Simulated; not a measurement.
Bulk modulus B0 (GPa) of solids drawn from the class of carbides, at two levels: PBE (PAW), and LDA (PAW).

```json
[
 {"solid": "rock-salt TiC", "PBE": "251", "LDA": "282"},
 {"solid": "hexagonal WC", "PBE": "383", "LDA": "?"},
 {"solid": "rock-salt ZrC", "PBE": "222", "LDA": "?"},
 {"solid": "4H SiC", "PBE": "213", "LDA": "230"},
 {"solid": "rock-salt TaC", "PBE": "324", "LDA": "359"},
 {"solid": "antifluorite Be2C", "PBE": "202", "LDA": "217"},
 {"solid": "rock-salt HfC", "PBE": "234", "LDA": "261"},
 {"solid": "rock-salt NbC", "PBE": "300", "LDA": "333"}
]
```

Question: Estimate the withheld LDA values from the other rows.

Answer: One way: carry over the typical ratio. The ratios LDA / PBE of the other rows, in order: 1.074, 1.080, 1.108, 1.110, 1.115, 1.124; median 1.1090. Hexagonal WC: 383 × 1.1090 = 425 GPa; the run gives 421 GPa. Rock-salt ZrC: 222 × 1.1090 = 246 GPa; the run gives 247 GPa. The ratios spread from 1.074 to 1.124, so such an estimate is rough.

Of 8 rows, LDA is the larger in 8 and the smaller in 0.

Database compounds that came out metallic weren't drawn.

The program's runs of these crystals have no spin polarisation.

Spin–orbit coupling is left out, also for the solids with elements from indium on (hexagonal WC, rock-salt TaC, rock-salt HfC); its size isn't shown.

In the program's fits of the non-cubic solids, shape and atoms are relaxed at each volume.

Each level is taken at its own relaxed cell. The program's density-functional and Hartree–Fock values are scalar-relativistic unless marked +SOC, with PAW data made under PBE.

The program is a code for electronic structure.
